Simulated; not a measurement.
Input (PBE0/def2-TZVP):

Input:
```yaml
crystal:
  periodic: [false, false, false]
  atoms:
    - {symbol: Li, position_ang: [-0.00000000, -0.00000000, -1.22205568]}
    - {symbol: F, position_ang: [0.00000000, 0.00000000, 0.40735189]}
basis:
  gaussian:
    orbitals: def2-TZVP
hamiltonian:
  xc: {name: PBE0}
total_charge: -1
magnetization: {spin_polarized: true, initial_magnetization: 1}
```

End of the output:

```
integrals: 0.00 GiB planned
285 factors; their error is unknown
mean field: 0.10 GiB planned
mean field evaluation 1: about -2866.1371 eV, gradient 1.1e2 eV
mean field evaluation 2: about -2854.6434 eV, gradient 1.6e2 eV
mean field evaluation 4: about -2920.9611 eV, gradient 7.3e0 eV
mean field evaluation 8: about -2921.2890 eV, gradient 7.1e-2 eV
mean field -2921.28903474 eV, -107.3553919058 hartree, gradient 4.1e-5 eV, S^2 0.750208; 0 other end points of the search recorded, 0 dependent functions left out
reference -2921.28906049 eV, -107.3553928523 hartree; 7, 6 occupied and 38, 39 virtual orbitals, 285 factors
Total energy: -2921.28906049 eV, -107.3553928523 hartree
```
